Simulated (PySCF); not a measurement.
Choosing a molecule for a target property.

Each SMILES stands for a single optimised conformer of the isolated species, non-relativistic unless stated. Electronic properties by PySCF.

The conformers computed, where there is a choice (atom-mapped SMILES and torsion angles):
- `[CH3:1][P:2]([CH3:3])[CH2:4][P:5]([CH3:6])[CH3:7]`: C1–P2–C4–P5 -172°, P2–C4–P5–C6 -72°
- `[CH3:1][CH2:2][O:3][C:4](=[O:5])[c:6]1[cH:7][cH:8][cH:9][c:10]([F:11])[cH:12]1`: C1–C2–O3–C4 180°, C2–O3–C4–O5 0°, O3–C4–C6–C7 180°
- `[CH3:1][c:2]1[o:3][c:4]([C:5](=[O:6])[F:7])[cH:8][c:9]1[CH:10]1[CH2:11][CH2:12]1`: O3–C4–C5–O6 180°, C8–C9–C10–C11 -119°
- `[CH3:1][CH:2]([CH3:3])[PH:4][CH2:5][CH2:6][PH2:7]`: C1–C2–P4–C5 -170°, C2–P4–C5–C6 -165°, P4–C5–C6–P7 -26°, H–P7–C6–C5 -70°, H–P7–C6–C5 -163°
- `[CH3:1][C:2]#[C:3][CH2:4][C@H:5]([F:6])[SiH2:7][S:8][CH2:9][CH3:10]`: C3–C4–C5–F6 176°, C4–C5–Si7–S8 -95°, C5–Si7–S8–C9 164°, Si7–S8–C9–C10 70°

Problem. Wanted: HOMO–LUMO gap below 5.7 eV (PBE0/pcSseg-1) and HOMO energy below -6.9 eV (PBE0/pcSseg-1), at GFN2-xTB geometries. Which candidate meets both?
A. `C(CP)PC(C)C`
B. `CCOC(=O)c1cccc(F)c1`
C. `O=[PH3]`
D. `C(C#CC)[C@@H]([SiH2]SCC)F`
E. `CP(C)CP(C)C`
F. `Cc1oc(C(=O)F)cc1C1CC1`

Solution. F. Computed values:
```csv
species,HOMO–LUMO gap,HOMO energy
Cc1oc(C(=O)F)cc1C1CC1,5.37 eV,-7.02 eV
CCOC(=O)c1cccc(F)c1,5.93 eV,-7.50 eV
C(CP)PC(C)C,6.23 eV,-6.02 eV
C(C#CC)[C@@H]([SiH2]SCC)F,6.87 eV,-6.71 eV
CP(C)CP(C)C,7.48 eV,-6.49 eV
O=[PH3],8.79 eV,-8.12 eV
```

Cost: 6 timed runs behind this (PBE0/pcSseg-1 NMR shielding; inputs of 5 to 23 atoms) took 4.2 to 70 s of wall time each (median 47 s), on one thread of various Arm Neoverse and Intel Xeon processors (where recorded). Some hosts were shared with other jobs.
